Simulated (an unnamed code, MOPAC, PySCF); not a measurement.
Pair of molecules: HCl (SMILES Cl) (first 2 atoms) with H2S (SMILES S); geometry from B3LYP-D3(BJ)/def2-TZVP, rigid monomers moved along the line of their centres of mass till H2···S3 is 2.75 Å.
(charge 0, multiplicity 1):
```xyz
5

Cl     0.5536     0.1862    -0.6266
H      0.4726     0.3489     0.6605
S      0.2526     0.4474     3.3957
H     -0.8786    -0.2769     3.3729
H      1.0226    -0.6440     3.5390
```

Interaction energies are E(AB) − E(A) − E(B) at the monomers' geometry in the complex; basis-set methods are counterpoise corrected. Rows marked so take none.

Cores are frozen in the correlated methods. CBS: X⁻³ extrapolation of the correlation energy, Hartree–Fock from the larger set. Rows in 3-21G, 6-311+G**, 6-31G* carry no dispersion term and start afresh at each structure (6-31G* with six Cartesian d functions). MP2/6-31G* freezes PySCF's default core. The state that PM6, PM7 reach isn't checked; PM7 holds dispersion and hydrogen-bond terms.

The values were computed with the unnamed code (Gaussian orbitals); MOPAC for PM6, PM7 (differences of heats of formation); PySCF for 3-21G rows, 6-311+G** rows, 6-31G* rows, the dispersion terms.

Other levels give for the interaction energy: PBE/def2-TZVPPD -146.4; B3LYP/def2-TZVPPD -110.5; B3LYP-D3(BJ)/def2-TZVPPD -156.1; wB97M-V/def2-TZVPPD -133.5; MP2/CBS(aug-cc-pV(T+d)Z, aug-cc-pV(Q+d)Z) + ΔCCSD(T)/aug-cc-pV(T+d)Z -135.6 meV.

Q: What do these common cheap choices give for the same quantity: PM6, PM7, HF/6-31G*, BP86/6-31G* (no counterpoise), B3LYP/3-21G (no counterpoise), B3LYP/6-311+G** (no counterpoise), M06-2X/6-31G* (no counterpoise), MP2/6-31G*?

A: PM6 -69.0; PM7 -73.2; HF/6-31G* -77.5; BP86/6-31G* (no counterpoise) -143.1; B3LYP/3-21G (no counterpoise) -193.8; B3LYP/6-311+G** (no counterpoise) -132.1; M06-2X/6-31G* (no counterpoise) -151.6; MP2/6-31G* -107.1 meV. They span -193.8 to -69.0 meV.

The unnamed code is an electronic-structure program.
